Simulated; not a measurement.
HGe–CH⁺, doublet: the ladder up to RCCSDTQ

Geometry: that of the HGe–CH, singlet, kept fixed.

```xyz
4

Ge    0.0000   -0.0424    0.2511
C     0.0000    0.1965   -1.4326
H     0.0000    0.9843    1.3795
H     0.0000   -0.2702   -2.4076
```

Basis cc-pVDZ. Correlated methods freeze the noble-gas cores and the filled d shells of p-block atoms, which leaves 9 electrons in 36 orbitals. Prefix R: restricted or restricted open-shell reference; prefix U: unrestricted. Active spaces: valence = (9e, 10o) chosen from the atoms' valence shells. No spin–orbit coupling is included, and no scalar relativity.

Full CI isn't at hand for all of this; RCCSDTQ serves as the reference, and is uncertain by about the last step of the cluster series. The frozen core follows each run's orbitals, which can shift R against U totals by a few meV for light atoms and by up to 0.1 eV past Ca.

- UHF ⟨S²⟩: 1.462
- T1 diagnostic (RCCSD): 0.0382
- largest doubles amplitude (RCCSD): 0.200

```
                   level  E − E(RCCSDTQ) (kcal/mol)  share of correlation (%)   wall time
                     RHF                     144.59                      0.00           –
                    RMP2                      28.81                     80.07           –
                   RCCSD                       7.73                     94.65           –
                RCCSD(T)                       1.46                     98.99       9.5 s
                 BCCD(T)                       1.65                     98.86        10 s
                  RCCSDT                       0.59                     99.59           –
               RCCSDT(Q)                      -0.01                    100.00        26 s
  CASSCF (valence space)                      65.57                     54.65           –
  NEVPT2 (valence space)                      15.44                     89.32        11 s
  MRCISD (valence space)                       3.11                     97.85           –
MRCISD+Q (valence space)                       0.18                     99.88  8 s (H100)
```

The correlation energy at RCCSDTQ, counted from RHF, is -6.270 eV. That run took 32 s on 2 threads of AMD EPYC 7R13 with a shared H100 80 GB, shared host.

Run but not shown, since their state or frozen core can't be matched to the reference's or they repeat it: UHF, UMP2, UCCSD, UCCSD(T), UCCSDT, UCCSDT(Q).

Times hold each run's SCF and search for its determinant on a shared host, so for small cases they say little of a method's own cost; rows without a card ran on 1 thread of AMD EPYC 7R13.

Natural occupations of CASSCF (valence space) about the gap: 1.981 1.976 1.959 1.845 0.980 0.157 0.034 0.032 0.020 0.017; effectively unpaired electrons, Σ n²(2−n)², 1.19.
